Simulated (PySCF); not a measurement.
**Li2H2 ((LiH)2 ring) at B3LYP/STO-6G**

Aim: the vertical ionisation energy of Li2H2 ((LiH)2 ring) at B3LYP/STO-6G, from 2 runs. 

Program for the calculation: PySCF 2.14.0.

## 1. The structure to begin with

Li2H2: 4 atoms, total charge 0, spin state singlet. The shape comes from GFN2-xTB, which is rough for such elements, and wasn't checked as a minimum.

Bond lengths: Li1–H2 1.684 Å, H2–Li3 1.685 Å, Li1–H4 1.686 Å, Li3–H4 1.684 Å. Angles: Li1–H2–Li3 81.5°, Li1–H4–Li3 81.5°, H2–Li1–H4 98.5°, H2–Li3–H4 98.5°.

## 2. The energy at B3LYP/STO-6G

job.py reads:

```python
# (LiH)2 ring
from pyscf import gto, dft

mol = gto.Mole()
mol.atom = '''
Li     1.414366     0.883976    -1.241588
H     -1.344370     1.998499    -0.112269
Li    -1.414762    -0.884127     1.240586
H      1.344767    -1.998329     0.113270
'''
mol.unit = 'bohr'
mol.spin = 0
mol.basis = 'sto-6g'
mol.verbose = 3
mol.max_memory = 1860
mol.build()

mf = dft.RKS(mol)
mf.xc = 'b3lyp'
mf.conv_tol = 1e-10
mf.grids.level = 5
mf.kernel()
if not mf.converged:
    mf = mf.newton().run(mf.mo_coeff, mf.mo_occ)

e_final = mf.e_tot
print('E(%s) = %.9f' % ('B3LYP', e_final))
```

Command:

```
$ OMP_NUM_THREADS=1 python job.py
```

Standard output:

```text
converged SCF energy = -16.1869272396785
E(B3LYP) = -16.186927240
```

Wall time 1.8 s (1 thread of Arm Neoverse V1, shared host); peak memory 0.16 GiB.

## 3. The doublet cation

run.py reads:

```python
from pyscf import gto, dft

mol = gto.Mole()
mol.atom = '''
Li     1.414366     0.883976    -1.241588
H     -1.344370     1.998499    -0.112269
Li    -1.414762    -0.884127     1.240586
H      1.344767    -1.998329     0.113270
'''
mol.charge = 1
mol.spin = 1
mol.max_memory = 1860
mol.basis = 'sto-6g'
mol.verbose = 3
mol.unit = 'bohr'
mol.build()

mf = dft.UKS(mol)
mf.xc = 'b3lyp'
mf.grids.level = 5
mf.conv_tol = 1e-10
mf.kernel()
if not mf.converged:
    mf = mf.newton().run(mf.mo_coeff, mf.mo_occ)

e_final = mf.e_tot
print(f'total energy: {e_final:.8f} hartree')
```

Command:

```
$ OMP_NUM_THREADS=1 python run.py
```

Standard output:

```text
converged SCF energy = -15.8828808093548  <S^2> = 0.7630497  2S+1 = 2.0130074
total energy: -15.88288081 hartree
```

It took 2.8 s on 1 thread of Arm Neoverse V1, shared host; peak memory 0.17 GiB.

## 4. Results

Level: B3LYP/STO-6G.

```
                                          quantity         value
                       singlet Li2H2: total energy  -16.18693 Eh
                      singlet Li2H2: dipole moment        0.00 D
                        singlet Li2H2: HOMO energy      -5.54 eV
                        singlet Li2H2: LUMO energy       0.31 eV
                      singlet Li2H2: HOMO–LUMO gap       5.85 eV
                      doublet cation: total energy  -15.88288 Eh
doublet cation: HOMO energy (highest over α and β)     -13.74 eV
 doublet cation: LUMO energy (lowest over α and β)     -11.01 eV
                              doublet cation: ⟨S²⟩         0.763
vertical ionisation energy (to the doublet cation)      8.274 eV
```

The vertical ionisation energy comes to 8.27 eV (191 kcal/mol). −ε(HOMO) before ionisation, 5.54 eV, is 2.73 eV below this ionisation energy. In a minimal basis such a difference can be off by several eV, whatever the method. Mulliken charges (singlet Li2H2) run from -0.05 on H2 to +0.05 on Li1.
